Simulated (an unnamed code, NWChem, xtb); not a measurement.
**Redistribution: C3H9N + C4H10O → C3H8O + C4H11N**

Species: C3H9N (propylamine) `CCCN`, singlet; C4H10O (tert-butanol) `CC(C)(C)O`, singlet; C3H8O `CCCO`, singlet; C4H11N (tert-butylamine) `CC(C)(C)N`, singlet. The partners trade NH2 for OH; both sit on C, so the bond types are kept.

Shapes, held fixed at every level: PBE0-D4/def2-TZVP. Flexible molecules stand in one conformer, not always the lowest. Programs: unnamed code, NWChem 7.3.0, xtb 6.7.1. Electronic energies: no zero-point or thermal term.

Estimate ΔE of this reaction.

The highest level, CCSD(T)/CBS estimate, gives ΔE = +6.0 kJ/mol; the levels span +1.8 to +9.9. The column of differences is taken from that level and isn't an error. No measured value is set beside it here. The CBS estimate extrapolates MP2 from def2-TZVPP and def2-QZVPP and adds CCSD(T) − MP2 in the triple-zeta set, cores frozen.

```tsv
level	kind	ΔE (kJ/mol)	less CCSD(T)/CBS estimate
GFN1-xTB	semi-empirical	+1.8	-4.2
HF/def2-TZVPP	Hartree–Fock	+6.6	+0.6
B3LYP/6-31G* (spherical functions)	global hybrid	+9.9	+3.9
B3LYP-D4/def2-TZVPP	global hybrid	+7.5	+1.5
wB97M-V/def2-TZVPP	range-separated hybrid	+7.3	+1.3
CCSD(T)/def2-TZVPP	coupled cluster or CI	+5.8	-0.2
CCSD/def2-TZVPP	coupled cluster or CI	+5.8	-0.2
CCSD(T)/CBS estimate	coupled cluster or CI	+6.0	0.0
```

The unnamed code was a development build.
